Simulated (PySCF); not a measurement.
An unknown is described by computed data only.

Formula: C3H5N.

| Item | Value |
| --- | --- |
| UV, strongest line | among the 10 lowest singlet transitions: S8 at 9.14 eV (136 nm, f = 0.156) [TDDFT wB97X-D/def2-SVPD] |
| Rotational structure | rotational constants A, B, C: 22.728, 6.627, 6.168 GHz [PBE0-D3(BJ)/def2-SVP] |
| Dipole | 2.26 D [wB97X-D/def2-SVPD] |
| 1H NMR | chemical shifts (computed TMS as zero) by class: 10.27 (1 H), 1.59 (1 H), 1.17 (3 H) ppm [GIAO PBE0/pcSseg-1] |
| Polarisability | 40.7 au [wB97X-D/def2-SVPD] |
| NMR, other nuclei | isotropic shieldings of nuclei other than C and H, by class: -104 (1 N) ppm [GIAO PBE0/pcSseg-1] |
| Valence photoelectron | vertical ionisation energy: 10.07 eV [ΔSCF wB97X-D/def2-SVPD] |
| 13C NMR | chemical shifts (computed TMS as zero) by class: 180.2 (1 C), 24.1 (1 C), 22.4 (1 C) ppm [GIAO PBE0/pcSseg-1] |
| UV, first state | lowest singlet excitation: 5.09 eV (243 nm, f = 0.000) [TDDFT wB97X-D/def2-SVPD] |

Gas-phase values; electronic properties from PySCF, density fitting. Levels stand in brackets. Isolated species at its PBE0-D3(BJ)/def2-SVP geometry, gas phase. Each NMR value is the plain mean over a class of atoms that symmetry, rotation or inversion makes alike.

Task: Propose a structure and show how it fits.

Result: Numbering: `[CH3:1][C@@H:2]1[CH:3]=[N:4]1`. Its formula, C3H5N, gives 2 degrees of unsaturation: 1 ring and 1 π bond in the structure found. 3 carbons fall into 3 classes; from least to most shielded: C=N carbon [C3] (180.2 ppm), ring sp3 carbon bound to nitrogen [C2] (24.1 ppm), methyl carbon [C1] (22.4 ppm). Hydrogen classes from least to most shielded: 1 H on a C=N carbon, C3 (10.27 ppm), 1 H on an sp3 carbon bound to nitrogen, C2 (1.59 ppm), 3 H on a methyl carbon, C1 (1.17 ppm, a mean of values up to 1.9 ppm apart in this geometry). The other shieldings belong to: -104 ppm, C=N nitrogen [N4]. The first electron is taken from the HOMO, whose largest Löwdin shares are 0.39 on the C=N nitrogen, 0.26 on the sp3 carbon bound to nitrogen, 0.19 on the C=N carbon and 0.06 on the methyl carbon. The optimised geometry has point group C1 and is an asymmetric top. Structure: `C[C@@H]1C=N1`. Computed isomers that give other values at the same levels: `[C-]#[N+]CC` (rotational constant A: 28.124 GHz; this holds for the one conformer computed); `NC1C=C1` (rotational constant A: 21.412 GHz; this holds for the one conformer computed); `CCC#N` (rotational constant A: 28.116 GHz; this holds for the one conformer computed). The assignments are read from this structure; whether some other isomer fits the data as well wasn't checked. The mirror image fits equally.

Wall-clock times with 9 atoms in the input: PBE0/pcSseg-1 NMR shielding, 4.6 s; PBE0-D3(BJ)/def2-SVP geometry optimisation (4 runs), 8.1 to 13 s each; TDDFT wB97X-D/def2-SVPD, 24 s. They ran on one thread of Arm Neoverse V1 (where recorded). This isn't a like-for-like benchmark. Some hosts were shared with other jobs, which can slow a run.
